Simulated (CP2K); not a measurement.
**GFN1-xTB run of HNO3 (peroxynitrous acid)**

Aim: the energy difference between two shapes of HNO3 (peroxynitrous acid) at GFN1-xTB, from 2 runs. 

Program for the calculation: CP2K 2026.2.

5 further runs of the same task are left out: 3 that didn't finish, 2 set aside as unsound or not needed.

**1. The molecule**

HNO3: 5 atoms, total charge 0, spin state singlet. SMILES: `O=NOO`. The shape is that of a GFN2-xTB optimisation. This is one conformer, not always the lowest.

Bond lengths: O1–N2 1.201 Å, N2–O3 1.273 Å, O3–O4 1.436 Å, O4–H5 0.984 Å. Angles: O1–N2–O3 119.9°, N2–O3–O4 119.3°, O3–O4–H5 102.4°.

**2. Energy and forces at GFN1-xTB**

The input, molecule.xyz:

```xyz
5

O      0.065910    -0.913420     1.047340
N     -0.887330    -0.616080     0.379900
O     -0.768700     0.249290    -0.545570
O      0.510450     0.860430    -0.776300
H      1.079670     0.419780    -0.105350
```

The input, run.inp:

```
&GLOBAL
  PROJECT_NAME run
  RUN_TYPE ENERGY_FORCE
  PRINT_LEVEL MEDIUM
&END GLOBAL
&FORCE_EVAL
  METHOD Quickstep
  &DFT
    # Quickstep
    &QS
      METHOD XTB
      EPS_DEFAULT 1.0E-10
      &XTB
        GFN_TYPE 1
        CHECK_ATOMIC_CHARGES F
      &END XTB
    &END QS
    # isolated system
    &POISSON
      PERIODIC NONE
      POISSON_SOLVER ANALYTIC
    &END POISSON
    &SCF
      SCF_GUESS ATOMIC
      EPS_SCF 1.0E-07
      MAX_SCF 40
      &OT
        MINIMIZER DIIS
        PRECONDITIONER FULL_ALL
      &END OT
      &OUTER_SCF
        EPS_SCF 1.0E-07
        MAX_SCF 8
      &END OUTER_SCF
    &END SCF
    # extra output
    &PRINT
      &MOMENTS
        PERIODIC F
        REFERENCE COM
        MAX_MOMENT 1
      &END MOMENTS
      &MO_CUBES
        NLUMO 3
        NHOMO -1
        WRITE_CUBE F
      &END MO_CUBES
      &HIRSHFELD OFF
      &END HIRSHFELD
    &END PRINT
  &END DFT
  # structure
  &SUBSYS
    # box in angstrom
    &CELL
      ABC 10 9.8 9.8
      PERIODIC NONE
    &END CELL
    &TOPOLOGY
      COORD_FILE_NAME molecule.xyz
      COORD_FILE_FORMAT XYZ
      &CENTER_COORDINATES
      &END CENTER_COORDINATES
    &END TOPOLOGY
  &END SUBSYS
  &PRINT
    &FORCES ON
    &END FORCES
  &END PRINT
&END FORCE_EVAL
```

Command:

```bash
$ OMP_NUM_THREADS=1 cp2k.psmp -i run.inp -o run.out
```

Standard output:

```text
CP2K| version string:                                       CP2K version 2026.2
[...]
 GLOBAL| Method name                                                        CP2K
[...]
 GLOBAL| Run type                                                   ENERGY_FORCE
[...]
                             - Atoms:                                          5
[...]
                             - Spherical basis functions:                     18
[...]
 Number of electrons:                                                         24
[...]
     1 OT DIIS     0.15E+00    0.0     0.14786862       -17.4567486710 -1.75E+01
[...]
    14 OT DIIS     0.15E+00    0.0     0.00000006       -17.5960542120 -3.09E-13
  *** SCF run converged in    14 steps ***
[...]
 TB_DIPOLE| Moment [Debye]         -0.44675192      -0.17972679       0.00408233
 TB_DIPOLE| Derivative [a.u.]       0.00000000       0.00000000       0.00000000
[...]
 ENERGY| Total FORCE_EVAL ( QS ) energy [hartree]            -17.596054212012049
 FORCES| Atomic forces [hartree/bohr]
 FORCES|   Atom     x               y               z               |f|
 FORCES|      1  6.14095541E-03  9.93798786E-03 -9.03143230E-03   1.47662353E-02
 FORCES|      2 -1.03448441E-02 -1.32770341E-02  1.11865918E-02   2.02097816E-02
 FORCES|      3  1.42886606E-02  1.26422285E-02 -8.99848772E-03   2.10941827E-02
 FORCES|      4 -6.98227524E-03 -7.62833623E-03  5.85156763E-03   1.18821094E-02
 FORCES|      5 -3.10249660E-03 -1.67484602E-03  9.91760584E-04   3.66253784E-03
 FORCES| Sum     1.27935856E-16  3.75133952E-17  2.50017021E-16
 FORCES| Total atomic force                                       2.83343165E-16
[...]
```

It took 0.73 s on 1 thread of Arm Neoverse N1, shared host; peak memory 0.15 GiB.

**3. The distorted shape at the same level**

The input, molecule.xyz:

```xyz
5

O      0.028943    -0.813800     1.039816
N     -0.890021    -0.640315     0.411917
O     -0.698809     0.240360    -0.575303
O      0.519525     0.820850    -0.818812
H      1.058218     0.429926    -0.246966
```

The input, gas.inp:

```
&GLOBAL
 PROJECT gas
 RUN_TYPE ENERGY_FORCE
 PRINT_LEVEL MEDIUM
&END GLOBAL

&FORCE_EVAL
 METHOD QS
 &DFT
  &QS
   METHOD XTB
   EPS_DEFAULT 1.0E-10
   &XTB
    GFN_TYPE 1
    CHECK_ATOMIC_CHARGES F
   &END XTB
  &END QS
  &POISSON
   PERIODIC NONE
   POISSON_SOLVER ANALYTIC
  &END POISSON
  &SCF
   SCF_GUESS ATOMIC
   EPS_SCF 1.0E-07
   MAX_SCF 40
   &OT
    MINIMIZER DIIS
    PRECONDITIONER FULL_ALL
   &END OT
   &OUTER_SCF
    EPS_SCF 1.0E-07
    MAX_SCF 8
   &END OUTER_SCF
  &END SCF
  &PRINT
   &MOMENTS
    PERIODIC F
    REFERENCE COM
    MAX_MOMENT 1
   &END MOMENTS
   &MO_CUBES
    NLUMO 3
    NHOMO -1
    WRITE_CUBE F
   &END MO_CUBES
   &HIRSHFELD OFF
   &END HIRSHFELD
  &END PRINT
 &END DFT
 &SUBSYS
  &CELL
   ABC 9.9 9.6 9.9
   PERIODIC NONE
  &END CELL
  &TOPOLOGY
   COORD_FILE_NAME molecule.xyz
   COORD_FILE_FORMAT XYZ
   &CENTER_COORDINATES
   &END CENTER_COORDINATES
  &END TOPOLOGY
 &END SUBSYS
 &PRINT
  &FORCES ON
  &END FORCES
 &END PRINT
&END FORCE_EVAL
```

Command:

```bash
$ OMP_NUM_THREADS=1 cp2k.psmp -i gas.inp -o gas.out
```

Standard output:

```text
CP2K| version string:                                       CP2K version 2026.2
[...]
 GLOBAL| Method name                                                        CP2K
[...]
 GLOBAL| Run type                                                   ENERGY_FORCE
[...]
                             - Atoms:                                          5
[...]
                             - Spherical basis functions:                     18
[...]
 Number of electrons:                                                         24
[...]
     1 OT DIIS     0.15E+00    0.0     0.10638117       -17.4720846897 -1.75E+01
[...]
    12 OT DIIS     0.15E+00    0.0     0.00000009       -17.5762419305 -1.62E-12
  *** SCF run converged in    12 steps ***
[...]
 TB_DIPOLE| Moment [Debye]         -0.28074030      -0.53298099       0.21466988
 TB_DIPOLE| Derivative [a.u.]       0.00000000       0.00000000       0.00000000
[...]
 ENERGY| Total FORCE_EVAL ( QS ) energy [hartree]            -17.576241930509969
 FORCES| Atomic forces [hartree/bohr]
 FORCES|   Atom     x               y               z               |f|
 FORCES|      1  9.98923131E-02 -3.02234823E-02  7.86078529E-02   1.30656525E-01
 FORCES|      2 -7.54269679E-02  2.27851673E-02 -5.78953339E-02   9.77765873E-02
 FORCES|      3 -5.16951479E-02  5.16182513E-03 -3.04271615E-02   6.02066849E-02
 FORCES|      4 -4.90938737E-02  5.67184511E-02 -7.15499537E-02   1.03665747E-01
 FORCES|      5  7.63236764E-02 -5.44419612E-02  8.12645962E-02   1.24069196E-01
 FORCES| Sum    -2.77555756E-16  1.38777878E-17  5.55111512E-17
 FORCES| Total atomic force                                       2.83392446E-16
[...]
```

Wall time 0.69 s (1 thread of Arm Neoverse N1, shared host); peak memory 0.15 GiB.

**4. Outcome**

At GFN1-xTB:

| quantity | value |
| --- | --- |
| first shape: total energy | -17.59605 Eh |
| first shape: dipole moment (from atomic charges alone) | 0.48 D |
| first shape: HOMO energy | -13.27 eV |
| first shape: dispersion energy | -2.13 kJ/mol |
| first shape: largest force on an atom | 1.085 eV/Å |
| distorted shape: total energy | -17.57624 Eh |
| distorted shape: dipole moment (from atomic charges alone) | 0.64 D |
| distorted shape: HOMO energy | -13.19 eV |
| distorted shape: dispersion energy | -2.13 kJ/mol |
| distorted shape: largest force on an atom | 6.719 eV/Å |
| energy change with the atoms displaced | 0.539 eV |

In words: With the atoms displaced the energy rises by 0.54 eV (12.4 kcal/mol). The first shape isn't relaxed at this level, so the change isn't measured from a minimum. The largest force (first shape) is 1.08 eV/Å: the shape isn't a stationary point for this species at this level. The dipole (first shape) comes from point charges on the atoms alone, without atomic dipoles, so it is partial. The dipole (distorted shape) comes from point charges on the atoms alone, without atomic dipoles, so it is partial.
